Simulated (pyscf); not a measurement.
H₃Si–SiH₃ (SMILES [SiH3][SiH3]) + F–C:–F (SMILES F[C]F) [singlet] -> F–SiH₂–SiH₃ (SMILES F[SiH2][SiH3]) + :HC–F (SMILES [CH]F) [singlet] (concerted two-bond exchange; singlet surface; H–Si, C–F broken, F–Si, C–H formed). Optimised with ωB97X-D3(BJ)/def2-SVP in PySCF. Energies in eV from the separated reactants.

```json
[
 {"level": "PBE/def2-TZVP", "barrier": "1.09", "reaction energy": "-0.13"},
 {"level": "r²SCAN/def2-TZVP", "barrier": "1.13", "reaction energy": "-0.21"},
 {"level": "B3LYP-D3(BJ)/def2-TZVP", "barrier": "___", "reaction energy": "___"},
 {"level": "M06-2X/def2-TZVP", "barrier": "1.35", "reaction energy": "-0.39"},
 {"level": "ωB97M-D3(BJ)/def2-TZVP", "barrier": "1.44", "reaction energy": "-0.30"},
 {"level": "HF/def2-TZVP", "barrier": "___", "reaction energy": "-0.51"}
]
```

### Question
Some entries are withheld; supply them.

### Answer

- B3LYP-D3(BJ)/def2-TZVP, barrier: 1.33
- B3LYP-D3(BJ)/def2-TZVP, reaction energy: -0.35
- HF/def2-TZVP, barrier: 2.38

The functionals in the table span 0.36 eV in this barrier, from PBE to ωB97M-D3(BJ). This is the saddle that the search found; another between the same sides may lie lower. A restricted singlet here is unstable towards spin polarisation, as is usual where a triplet lies low; its energy is less safe.
